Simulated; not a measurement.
**A basis-limit estimate, worked out**

An elementary step of CH₃NOS, closed shell (CH₃NOS ([NH2][C]([OH])[S]) → CH₃NOS ([NH2][C]([O])[SH]); H–O broken or loosened, H–S formed or tightened). “Start” and “end” are the PBE0-D4/def2-TZVP structures reached by relaxing down either side of its saddle point, with the molecules still in contact.

Program: an electronic-structure code. Basis: def2-TZVPP and def2-QZVPP. Cores are frozen in the correlated methods.

Energies in eV:

| quantity | end | start |
| --- | --- | --- |
| Hartree–Fock, triple zeta (X = 3) | -15416.87402 | -15416.82946 |
| Hartree–Fock, quadruple zeta (X = 4) | -15417.38823 | -15417.34566 |
| MP2 correlation, X = 3 | -21.02826 | -21.03155 |
| MP2 correlation, X = 4 | -22.66478 | -22.68430 |
| CCSD(T) correlation, X = 3 | -22.60532 | -22.58981 |

Q: Work out the step energy at the basis limit: extrapolate Hartree–Fock as E(X) = E∞ + A exp(−7.88 √X) and the MP2 correlation as E(X) = E∞ + B X^−2.97 (the exponents that Neese and Valeev fitted for def2-TZVPP and QZVPP), then add CCSD(T) − MP2 in triple zeta.

A: Each step is linear, so take the differences first (end − start): Hartree–Fock -0.04456 (X = 3) and -0.04257 (X = 4); MP2 correlation 0.00329 and 0.01952; CCSD(T) correlation -0.01551.
Two points give E∞ = E(4) + w [E(4) − E(3)], with w = 1/(exp(7.88 (2 − √3)) − 1) = 0.1377 for Hartree–Fock and w = 1/((4/3)^2.97 − 1) = 0.7407 for the correlation.
Hartree–Fock: -0.04257 + 0.1377 × 0.00199 = -0.0423 eV.
MP2 correlation: 0.01952 + 0.7407 × 0.01623 = 0.0315 eV.
CCSD(T) − MP2: -0.01551 − 0.00329 = -0.0188 eV.
Sum: -0.0423 + 0.0315 + (-0.0188) = -0.0296 eV, or -0.68 kcal/mol. Plain CCSD(T) in triple zeta gives -0.0601 eV, so the larger basis shifts the result by 0.0305 eV.

No T1 diagnostic of these runs exceeds 0.018.

Labels in which every atom is bracketed show which atoms are joined, not bond orders.

For scale, one of the runs: CCSD(T)/def2-TZVPP, 177 basis functions, launched by `dft run in.yaml --threads 2 --pin off --events-out ev --progress --plain --max-ram 4352MiB`. Hardware: 2 CPU threads of an Intel Xeon 6975P-C, shared host. Wall time 18 s; peak host memory 1.8 GiB.
